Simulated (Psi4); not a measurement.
# C2H3Cl2F (1,1-dichloro-1-fluoroethane): HSE06/6-31G(d) (spherical functions)

Aim: the energy change on altering one bond length of C2H3Cl2F (1,1-dichloro-1-fluoroethane) at HSE06/6-31G* (spherical functions), from 2 runs. 

The results are computed with Psi4 1.11.

1 further run of the same task is left out (set aside as unsound or not needed).

**1. The structure to begin with**

The species is C2H3Cl2F (8 atoms), meant as a singlet with charge 0. SMILES: `CC(F)(Cl)Cl`. Geometry: relaxed at PBE0-D4/def2-TZVP.

Bond lengths: C1–C2 1.502 Å, C2–F3 1.348 Å, C2–Cl4 1.776 Å, C2–Cl5 1.776 Å, C1–H6 1.091 Å, C1–H7 1.091 Å, C1–H8 1.088 Å. Some angles: C1–C2–F3 110.1°, C1–C2–Cl4 111.1°, C1–C2–Cl5 111.1°, F3–C2–Cl4 107.6°, F3–C2–Cl5 107.6°, Cl4–C2–Cl5 109.3°, C2–C1–H6 108.9°, C2–C1–H7 108.9°, C2–C1–H8 110.1°, H6–C1–H7 109.8°.

**2. A single-point energy at HSE06/6-31G(d) (spherical functions)**

File c2h3cl2f.inp:

```
memory 1600 MB

molecule {
  0 1
  C     -0.25227844    -0.95601245     1.22132999
  C      0.37681139     0.73944983    -0.96621697
  F      2.87918672     1.21547184    -1.01553882
  Cl    -0.43917235    -0.70430093    -3.88508794
  Cl    -1.21150342     3.68534389    -0.70486784
  H      0.30878125    -0.02229877     2.97064947
  H      0.78404737    -2.72498507     1.01270423
  H     -2.27163977    -1.34038274     1.26158116
  units bohr
  symmetry c1
}

set {
  basis 6-31G*
  puream true
  e_convergence 1e-09
  d_convergence 1e-08
  scf_type pk
  dft_radial_points 99
  dft_spherical_points 590
}

e, wfn = energy("hse06", return_wfn=True)
oeprop(wfn, "DIPOLE", "MULLIKEN_CHARGES", "LOWDIN_CHARGES", title="HSE06")
```

Command:

```
$ psi4 -i c2h3cl2f.inp -o c2h3cl2f.out -n 1
```

c2h3cl2f.out:

```text
[...]
  Running in c1 symmetry.
[...]
  Nuclear repulsion =  300.005224920143007
[...]
  Multiplicity = 1
[...]
  Nalpha       = 29
  Nbeta        = 29
[...]
    Number of basis functions: 84
[...]
   @RKS iter   1: -1097.64164902737912   -3.90537e-02   6.29046e-03 DIIS/ADIIS
[...]
   @RKS iter  11: -1097.77633691008486   -4.54747e-13   3.86841e-09 DIIS
[...]
    Orbital Energies [Eh]
    ---------------------
    Doubly Occupied:
       1A   -101.701116     2A   -101.701097     3A    -24.796988
       4A    -10.425412     5A    -10.239721     6A     -9.526786
       7A     -9.526743     8A     -7.260325     9A     -7.260308
      10A     -7.250206    11A     -7.250196    12A     -7.250063
      13A     -7.250057    14A     -1.269029    15A     -0.922935
      16A     -0.845972    17A     -0.774271    18A     -0.636582
      19A     -0.536853    20A     -0.526945    21A     -0.513657
      22A     -0.437222    23A     -0.429070    24A     -0.396233
      25A     -0.386130    26A     -0.344466    27A     -0.326681
      28A     -0.322229    29A     -0.308314
[...]
  @RKS Final Energy: -1097.77633691008486
   => Energetics <=
    Nuclear Repulsion Energy =            300.0052249201430072
    One-Electron Energy =               -2111.6673986617051924
    Two-Electron Energy =                 774.1759775359610103
    DFT Exchange-Correlation Energy =     -60.2901407044838109
    Empirical Dispersion Energy =           0.0000000000000000
    VV10 Nonlocal Energy =                  0.0000000000000000
    Total Energy =                      -1097.7763369100848649
[...]
 Multipole Moments:
 ------------------------------------------------------------------------------------
     Multipole            Electronic (a.u.)      Nuclear  (a.u.)        Total (a.u.)
 ------------------------------------------------------------------------------------
 L = 1.  Multiply by 2.5417464519 to convert [e a0] to [Debye]
 Dipole X            :          1.0731423           -1.2219839           -0.1488416
 Dipole Y            :          3.6114761           -4.0997213           -0.4882452
 Dipole Z            :         -4.7243644            5.3622794            0.6379150
 Magnitude           :                                                    0.8169900
[...]
  Mulliken Charges: (a.u.)
   Center  Symbol    Alpha    Beta     Spin     Total
       1     C     3.26719  3.26719  0.00000 -0.53438
       2     C     2.94046  2.94046  0.00000  0.11909
       3     F     4.63570  4.63570  0.00000 -0.27139
       4    CL     8.49254  8.49254  0.00000  0.01492
       5    CL     8.49253  8.49253  0.00000  0.01495
       6     H     0.39003  0.39003  0.00000  0.21995
       7     H     0.39003  0.39003  0.00000  0.21995
       8     H     0.39154  0.39154  0.00000  0.21693
   Total alpha = 29.00000, Total beta = 29.00000, Total charge = -0.00000
[...]
```

Wall time 40 s (1 thread of Intel Xeon at 2.70GHz, shared host); peak memory 0.82 GiB.

**3. The distorted shape: energy and forces at HSE06/6-31G(d) (spherical functions)**

File input.json:

```json
{
 "schema_name": "qcschema_input",
 "schema_version": 1,
 "molecule": {
  "schema_name": "qcschema_molecule",
  "schema_version": 2,
  "symbols": ["C", "C", "F", "Cl", "Cl", "H", "H", "H"],
  "geometry": [1.65372957, -4.49114201, 0.90770538, 2.28281939, -2.79567973, -1.27984158, 4.78519473, -2.31965772, -1.32916344, 1.46683565, -4.23943049, -4.19871256, -1.21150342, 3.68534389, -0.70486784, 2.21478925, -3.55742833, 2.65702485, 2.69005537, -6.26011463, 0.69907961, -0.36563177, -4.8755123, 0.94795654],
  "molecular_charge": 0,
  "molecular_multiplicity": 1,
  "fix_symmetry": "c1"
 },
 "driver": "gradient",
 "model": {
  "method": "hse06",
  "basis": "6-31G*"
 },
 "keywords": {
  "puream": true,
  "e_convergence": 1e-09,
  "d_convergence": 1e-08,
  "scf_type": "pk",
  "dft_radial_points": 99,
  "dft_spherical_points": 590,
  "scf_properties": ["MAYER_INDICES", "MULLIKEN_CHARGES", "QUADRUPOLE"]
 }
}
```

Command:

```
$ psi4 --qcschema input.json -n 1 --memory 1600MB
```

stdout, shortened:

```text
[...]
  Running in c1 symmetry.
[...]
  Nuclear repulsion =  236.998639857873854
[...]
  Multiplicity = 1
[...]
  Nalpha       = 29
  Nbeta        = 29
[...]
    Number of basis functions: 84
[...]
   @RKS iter   1: -1097.33370450950270   -2.12312e-01   7.32412e-03 ADIIS/DIIS
[...]
   @RKS iter  17: -1097.62135794415917   -6.45741e-11   4.20068e-09 DIIS
[...]
  @RKS Final Energy: -1097.62135794415917
   => Energetics <=
    Nuclear Repulsion Energy =            236.9986398578738545
    One-Electron Energy =               -1985.0354601694882604
    Two-Electron Energy =                 710.5412418306449354
    DFT Exchange-Correlation Energy =     -60.1257794631894029
    Empirical Dispersion Energy =           0.0000000000000000
    VV10 Nonlocal Energy =                  0.0000000000000000
    Total Energy =                      -1097.6213579441589445
[...]
 Multipole Moments:
[...]
  Mulliken Charges: (a.u.)
   Center  Symbol    Alpha    Beta     Spin     Total
       1     C     3.29581  3.29581  0.00000 -0.59163
       2     C     2.83889  2.83889  0.00000  0.32222
       3     F     4.60445  4.60445  0.00000 -0.20891
       4    CL     8.44107  8.44107  0.00000  0.11787
       5    CL     8.69602  8.69602  0.00000 -0.39204
       6     H     0.37353  0.37353  0.00000  0.25295
       7     H     0.37427  0.37427  0.00000  0.25146
       8     H     0.37596  0.37596  0.00000  0.24808
   Total alpha = 29.00000, Total beta = 29.00000, Total charge =  0.00000
[...]
  -Total Gradient:
     Atom            X                  Y                   Z
    ------   -----------------  -----------------  -----------------
       1        0.016676668948    -0.028154737211    -0.007842644995
       2       -0.045279787435     0.055159543853     0.026730288566
       3        0.034874788172    -0.016943252900    -0.002437095191
       4        0.003713797846    -0.027060158251    -0.015897229712
       5       -0.007265420637     0.013786033922     0.000774628542
       6       -0.000247752575     0.000800213783    -0.003142605270
       7       -0.004428161576     0.001484689814     0.003219552832
       8        0.001963420119     0.000922947210    -0.001416979075
[...]
```

The result, in JSON:

```text
{
 "driver": "gradient",
 "model": {
  "method": "hse06",
  "basis": "6-31G*"
 },
 "success": true,
 "return_result": [0.01667666894826253, -0.028154737211048077, -0.007842644995334318, -0.045279787434560875, 0.05515954385320759, 0.02673028856631112, 0.03487478817175413, -0.01694325289994992, -0.0024370951907763255, 0.003713797846462731, -0.027060158251308968, -0.015897229712179856, -0.007265420637162954, 0.013786033921572306, 0.0007746285423081234, -0.0002477525753920573, 0.0008002137829413031, -0.003142605269791321, -0.00442816157644732, 0.001484689814288287, 0.003219552832141634, 0.001963420118724829, 0.0009229472100361069, -0.0014169790751165255],
 "properties": {
  "calcinfo_nbasis": 84,
  "calcinfo_nmo": 84,
  "calcinfo_nalpha": 29,
  "calcinfo_nbeta": 29,
  "calcinfo_natom": 8,
  "nuclear_repulsion_energy": 236.99863985787385,
  "return_energy": -1097.6213579441592,
  "return_gradient": [0.01667666894826253, -0.028154737211048077, -0.007842644995334318, -0.045279787434560875, 0.05515954385320759, 0.02673028856631112, 0.03487478817175413, -0.01694325289994992, -0.0024370951907763255, 0.003713797846462731, -0.027060158251308968, -0.015897229712179856, -0.007265420637162954, 0.013786033921572306, 0.0007746285423081234, -0.0002477525753920573, 0.0008002137829413031, -0.003142605269791321, -0.00442816157644732, 0.001484689814288287, 0.003219552832141634, 0.001963420118724829, 0.0009229472100361069, -0.0014169790751165255],
  "scf_one_electron_energy": -1985.0354601694883,
  "scf_two_electron_energy": 710.5412418306449,
  "scf_xc_energy": -60.1257794631894,
  "scf_dipole_moment": [1.053968208169124, -2.97120001491678, 0.2779454111769031],
  "scf_total_energy": -1097.6213579441592,
  "scf_total_gradient": [0.01667666894826253, -0.028154737211048077, -0.007842644995334318, -0.045279787434560875, 0.05515954385320759, 0.02673028856631112, 0.03487478817175413, -0.01694325289994992, -0.0024370951907763255, 0.003713797846462731, -0.027060158251308968, -0.015897229712179856, -0.007265420637162954, 0.013786033921572306, 0.0007746285423081234, -0.0002477525753920573, 0.0008002137829413031, -0.003142605269791321, -0.00442816157644732, 0.001484689814288287, 0.003219552832141634, 0.001963420118724829, 0.0009229472100361069, -0.0014169790751165255],
  "scf_iterations": 17
 }
}
```

Wall time 62 s (1 thread of Intel Xeon at 2.70GHz, shared host); peak memory 1.1 GiB.

**4. Results**

At HSE06/6-31G* (spherical functions):

```
                                                          quantity           value
                                         first shape: total energy  -1097.77634 Eh
                                        first shape: dipole moment          2.08 D
                                          first shape: HOMO energy        -8.39 eV
                                          first shape: LUMO energy        -0.48 eV
                                        first shape: HOMO–LUMO gap         7.91 eV
                                     distorted shape: total energy  -1097.62136 Eh
                                    distorted shape: dipole moment          8.04 D
                                      distorted shape: HOMO energy        -6.78 eV
                                      distorted shape: LUMO energy        -6.13 eV
                                    distorted shape: HOMO–LUMO gap         0.65 eV
                         distorted shape: largest force on an atom      3.919 eV/Å
energy change with the C2–Cl5 bond stretched from 1.776 to 3.908 Å        4.217 eV
```

In words: One bond (distorted shape) is far stretched, which a spin-restricted single reference describes badly; a broken-symmetry solution may lie lower. With the C2–Cl5 bond stretched from 1.776 to 3.908 Å the energy rises by 4.22 eV (407 kJ/mol). The first shape isn't relaxed at this level, so the change isn't measured from a minimum. A restricted reference can't describe the breaking bond well at this length. Mulliken charges (distorted shape) run from -0.59 on C1 to +0.32 on C2.
